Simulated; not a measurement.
The input, for the program:

```yaml
crystal:
  periodic: [false, false, false]
  atoms:
    - {symbol: Al, position_ang: [0.000000, 0.563450, 1.943331]}
    - {symbol: Al, position_ang: [0.000000, -1.153806, 0.000000]}
    - {symbol: Al, position_ang: [0.000000, 0.563450, -1.943331]}
    - {symbol: H, position_ang: [0.000000, 0.720211, 0.000000]}
basis:
  gaussian: {orbitals: STO-3G}
total_charge: 1
magnetization: {spin_polarized: true, initial_magnetization: 3}
correlation: {method: bccd_t, electrons: valence}
accuracy: high
scf: {omitted_lower_state_checks: [cluster_reference]}
output: {forces: true}
```

```sh
$ dft run in.yaml --threads 1 --pin off --events-out ev --progress --plain --max-ram 2393MiB
```

Output:

```
these checks for a lower state are left out or cut short: cluster_reference
499 factors; integrals over basis functions are off by at most 2.8e-9 eV
mean field evaluation 1: about -19515.0507 eV, gradient 8.1e0 eV
mean field evaluation 2: about -19515.0885 eV, gradient 8.1e0 eV
mean field evaluation 4: about -19516.1181 eV, gradient 1.8e0 eV
mean field evaluation 8: about -19516.2907 eV, gradient 2.3e-1 eV
mean field evaluation 16: about -19516.2977 eV, gradient 7.6e-3 eV
mean field evaluation 32: about -19517.2321 eV, gradient 8.7e-5 eV
mean field evaluation 64: about -19517.4793 eV, gradient 1.4e-5 eV
mean field evaluation 96: about -19516.6574 eV, gradient 4.4e-2 eV
mean field evaluation 128: about -19516.0296 eV, gradient 7.4e-1 eV
mean field evaluation 160: about -19516.2977 eV, gradient 3.7e-3 eV
mean field -19517.47928379 eV, -717.2541342566 hartree, gradient 2.9e-8 eV, S^2 3.879714; 12 other end points of the search recorded, 0 dependent functions left out
15 core orbitals not correlated: weight in the atoms' cores, before any rotation towards them, 0.999 or more for the frozen orbitals, at most 0.001 for the correlated occupied ones
reference -19517.47928379 eV, -717.2541342566 hartree; 6, 3 occupied and 7, 10 virtual orbitals, 499 factors
second order -1.58280406 eV of doubles, -0.00000000 eV of singles
...
cycle  24  -2.61449215 eV  change   -6.7e-7 eV  update   5.8e-7
cycle  25  -2.61449209 eV  change    6.1e-8 eV  update   2.9e-7
cycle  26  -2.61449186 eV  change    2.3e-7 eV  update   1.9e-7
cycle  27  -2.61449186 eV  change   -3.8e-9 eV  update   9.9e-8
cycle  28  -2.61449191 eV  change   -4.9e-8 eV  update   5.0e-8
cycle  29  -2.61449194 eV  change   -2.5e-8 eV  update   2.8e-8
cycle  30  -2.61449193 eV  change    2.2e-9 eV  update   1.2e-8
cycle  31  -2.61449193 eV  change    5.1e-9 eV  update   5.2e-9
cycle  32  -2.61449193 eV  change   2.5e-10 eV  update   2.2e-9
cycle  33  -2.61449193 eV  change   -1.1e-9 eV  update  9.7e-10
perturbative correction -0.08132380 eV, -0.0029885943 hartree
the calculation of the forces begins
Total energy: -19520.17509951 eV, -717.3532036572 hartree
Atom 0 at     0.000000     0.563450     1.943331 Å, force     0.000000    -1.258053    -0.682562 eV/Å
Atom 1 at     0.000000    -1.153806     0.000000 Å, force     0.000000     3.538733     0.000000 eV/Å
Atom 2 at     0.000000     0.563450    -1.943331 Å, force    -0.000000    -1.258053     0.682562 eV/Å
Atom 3 at     0.000000     0.720211     0.000000 Å, force    -0.000000    -1.022627    -0.000000 eV/Å
Dipole moment:     0.000000     0.135327    -0.000000 e Å
Checks for a lower state left out: cluster_reference
```

Forces (eV/Å):
```
Al   0.000 -1.258 -0.683
Al   0.000  3.539  0.000
Al   0.000 -1.258  0.683
H    0.000 -1.023  0.000
```

The singles that turn the determinant into the Brueckner one have T1 = 0.045.

Ran on 1 thread of Arm Neoverse N1, shared host: 4.1 s wall, 0.22 GiB peak host memory.
